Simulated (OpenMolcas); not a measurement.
**A workflow on triplet BClO**

Wanted: a single-point energy (UHF/STO-3G), then a single-point energy (CASSCF(2,2)/STO-3G), then the energy (CASPT2(2,2)/STO-3G), then a single-point energy (SC-NEVPT2(2,2)/STO-3G), then the energy (MRCI(2,2)/STO-3G) of triplet BClO. 

Program for the calculation: OpenMolcas 26.06.

2 further runs of the same task are left out: 1 for a known fault of the program, 1 set aside as unsound or not needed.

**1. The structure to begin with**

The species is BClO (3 atoms), meant as a triplet with charge 0. SMILES of the parent species: `O=BCl`. Geometry: relaxed at GFN2-xTB. That shape belongs to the parent species and isn't relaxed for this state.

Bond lengths: O1–B2 1.193 Å, B2–Cl3 1.639 Å. Angles: O1–B2–Cl3 179.9°.

**2. A single-point energy at UHF/STO-3G (run 1)**

geom.xyz

```xyz
3

O      1.019560     0.606200     0.626990
B      0.113080     0.066620     0.069470
Cl    -1.132640    -0.672810    -0.696460
```

step1.input

```
>>> EXPORT MOLCAS_PRINT=2
&GATEWAY
BasLib
$CurrDir
Coord
geom.xyz
Basis
STO-3G
Group
NoSym
&SEWARD
&SCF
UHF
Spin
3
Scramble
0.25
PrOrbitals
1 1
```

The basis set STO-3G is read from a file made from the Basis Set Exchange's data (not shown).

On the command line:

```
$ export MOLCAS_MEM=1860
$ pymolcas step1.input > step1.log
```

What it wrote (excerpt; [...] marks lines left out):

```text
--- Start Module: gateway ---
[...]
--- Stop Module: gateway /rc=_RC_ALL_IS_WELL_ ---
--- Start Module: seward ---
[...]
      Basis functions           19
--- Stop Module: seward /rc=_RC_ALL_IS_WELL_ ---
--- Start Module: scf ---
[...]
       Convergence after  30 Iterations
[...]
::    Total SCF energy                               -552.6200145883
[...]
      Total spin, S                                     1.0036074252
[...]
      Total electronic charge=   30.000000
      Total            charge=   -0.000000
[...]
      Dipole Moment (debye):
      Origin of the operator (angstrom)=   -0.3559   -0.2113   -0.2188
                   X=  7.4175E-01               Y=  4.4466E-01               Z=  4.5331E-01           Total=  9.7642E-01
      Quadrupole Moment (debye*angstrom):
[...]
--- Stop Module: scf /rc=_RC_ALL_IS_WELL_ ---
[...]
```

It took 2.1 s on 1 thread of Arm Neoverse V1, shared host; peak memory 0.37 GiB.

**3. The energy at CASSCF(2,2)/STO-3G (run 2)**

geom.xyz is that of step 2.

step2.inp

```
>>> EXPORT MOLCAS_PRINT=2

&GATEWAY
 BASLIB=$CurrDir
 COORD=geom.xyz
 BASIS=STO-3G
 GROUP=NoSym

&SEWARD

&RASSCF
 FILEORB=$CurrDir/step1.UnaOrb
 SPIN=3
 NACTEL=2 0 0
 INACTIVE=14
 RAS2=2
 ORBLISTING=Nothing
 ORBAPPEAR=Compact
```

The basis set STO-3G is read from a file made from the Basis Set Exchange's data (not shown).

On the command line:

```
$ export MOLCAS_MEM=1860
$ pymolcas step2.inp > step2.log
```

What it wrote (excerpt; [...] marks lines left out):

```text
--- Start Module: gateway ---
[...]
--- Stop Module: gateway /rc=_RC_ALL_IS_WELL_ ---
--- Start Module: seward ---
[...]
      Basis functions           19
--- Stop Module: seward /rc=_RC_ALL_IS_WELL_ ---
--- Start Module: rasscf ---
[...]
      Number of active orbitals                  2
[...]
      Spin quantum number                      1.0
[...]
      Active orbitals                            2
[...]
      Number of CSFs                             1
[...]
      Number of root(s) required                 1
[...]
      Convergence after  9 iterations
[...]
      printout of CI-coefficients larger than  0.05 for root  1
      energy=    -552.617019
      conf/sym  11     Coeff  Weight
             1  uu   1.00000 1.00000
      Natural orbitals and occupation numbers for root  1
      sym 1:   1.000000   1.000000
      ************************************************************************************************************************
      *                                                    Final results                                                     *
[...]
::    RASSCF root number  1 Total energy:   -552.61701893
[...]
      Total electronic charge=   30.000000
      Total            charge=   -0.000000
[...]
      Dipole Moment (debye):
      Origin of the operator (angstrom)=   -0.3559   -0.2113   -0.2188
                   X=  7.4696E-01               Y=  4.4887E-01               Z=  4.5604E-01           Total=  9.8357E-01
      Quadrupole Moment (debye*angstrom):
[...]
--- Stop Module: rasscf /rc=_RC_ALL_IS_WELL_ ---
[...]
```

Wall time 1.8 s (1 thread of Arm Neoverse V1, shared host); peak memory 0.37 GiB.

**4. The energy at CASPT2(2,2)/STO-3G (run 3)**

geom.xyz is that of step 3.

step3.input

```
* BClO CASPT2
&GATEWAY
BasLib
$CurrDir
Coord
geom.xyz
Basis
STO-3G
Group
NoSym
&SEWARD
&RASSCF
FileOrb
$CurrDir/step2.RasOrb
Spin
3
Nactel
2 0 0
Inactive
14
Ras2
2
OrbListing
Nothing
OrbAppear
Compact
&CASPT2
Imaginary
0.1
Frozen
7
```

The basis set STO-3G is read from a file made from the Basis Set Exchange's data (not shown).

On the command line:

```
$ export MOLCAS_MEM=1860
$ pymolcas step3.input > step3.log
```

What it wrote (excerpt; [...] marks lines left out):

```text
--- Start Module: gateway ---
[...]
--- Stop Module: gateway /rc=_RC_ALL_IS_WELL_ ---
[...]
      Basis functions           19
[...]
--- Start Module: rasscf ---
[...]
      Number of active orbitals                  2
[...]
      Spin quantum number                      1.0
[...]
      Active orbitals                            2
[...]
      Number of CSFs                             1
[...]
      Number of root(s) required                 1
[...]
      Convergence after  4 iterations
[...]
      printout of CI-coefficients larger than  0.05 for root  1
      energy=    -552.617019
      conf/sym  11     Coeff  Weight
             1  uu   1.00000 1.00000
      Natural orbitals and occupation numbers for root  1
      sym 1:   1.000000   1.000000
      ************************************************************************************************************************
      *                                                    Final results                                                     *
[...]
::    RASSCF root number  1 Total energy:   -552.61701893
[...]
      Total electronic charge=   30.000000
      Total            charge=   -0.000000
[...]
      Dipole Moment (debye):
      Origin of the operator (angstrom)=   -0.3559   -0.2113   -0.2188
                   X=  7.4697E-01               Y=  4.4886E-01               Z=  4.5605E-01           Total=  9.8357E-01
      Quadrupole Moment (debye*angstrom):
[...]
--- Stop Module: rasscf /rc=_RC_ALL_IS_WELL_ ---
--- Start Module: caspt2 ---
[...]
 ###    WARNING: User changed nr of frozen orbitals.                         ###
 ###############################################################################
[...]
      E2 (Variational):          -0.0513199881
      Total energy:            -552.6683389148
[...]
      Reference weight:           0.97567
[...]
::    CASPT2 Root  1     Total energy:   -552.66833891
[...]
--- Stop Module: caspt2 /rc=_RC_ALL_IS_WELL_ ---
[...]
```

It took 1.8 s on 1 thread of Arm Neoverse V1, shared host; peak memory 0.37 GiB.

(Continued in part 2 of 2.)
